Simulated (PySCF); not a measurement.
**Substituent chemical shifts**

Parent skeleton `[BH2:1][CH3:2]`; one hydrogen on atom 1 is replaced by X. Hydrogens on one atom are averaged.

No solvent, no relativistic terms, a single conformation, fast rotation and ring inversion assumed for equivalent nuclei. Geometry: PBE0-D3(BJ)/def2-SVP; σ from GIAO-PBE0/pcSseg-1; PySCF 2.14.

δ = σ(ref) − σ, references computed at the same level: ¹¹B vs BF3·OEt2; ¹³C, ¹H vs TMS.

Parent (X = H): B1 90.2, C2 19.0, H(B1) 7.82, H(C2) 1.38 ppm. Effects are Δδ = δ(X) − δ(H), positive for deshielding.

Problem. Give Δδ (ppm) for X = CH2SiH3, N-pyrrolyl, OCHF2, CH2CF3, cPr, isopropenyl, N-pyrrolidinyl, CF=CF2, OC2H5.

Solution. 
```tsv
X	SMILES	B1	C2	H(B1)	H(C2)
CH2SiH3	CBC[SiH3]	-6.6	-2.5	-0.54	-0.31
N-pyrrolyl	CBn1cccc1	-38.0	-15.6	-1.86	-0.44
OCHF2	CBOC(F)F	-35.8	-12.9	-1.79	-0.70
CH2CF3	CBCC(F)(F)F	-2.8	-3.1	-0.13	-0.22
cPr	CBC1CC1	-5.1	-4.4	-1.62	-0.27
isopropenyl	C=C(C)BC	-13.2	-6.5	-1.08	-0.34
N-pyrrolidinyl	CBN1CCCC1	-49.2	-16.1	-2.47	-1.04
CF=CF2	CBC(F)=C(F)F	-23.4	-10.6	-1.05	-0.20
OC2H5	CBOCC	-40.3	-11.5	-2.55	-0.91
```

Problem. Which position responds most, and to which substituents?

Solution. B1: from -49.2 ppm with N-pyrrolidinyl to -2.8 ppm with CH2CF3.

Timing: 10 timed runs behind this (PBE0/pcSseg-1 NMR shielding; inputs of 7 to 19 atoms) needed 2.1 to 42 s of wall time each (median 13 s), on one thread of various Arm Neoverse and Intel Xeon processors. The hosts were shared, so the times are rough.
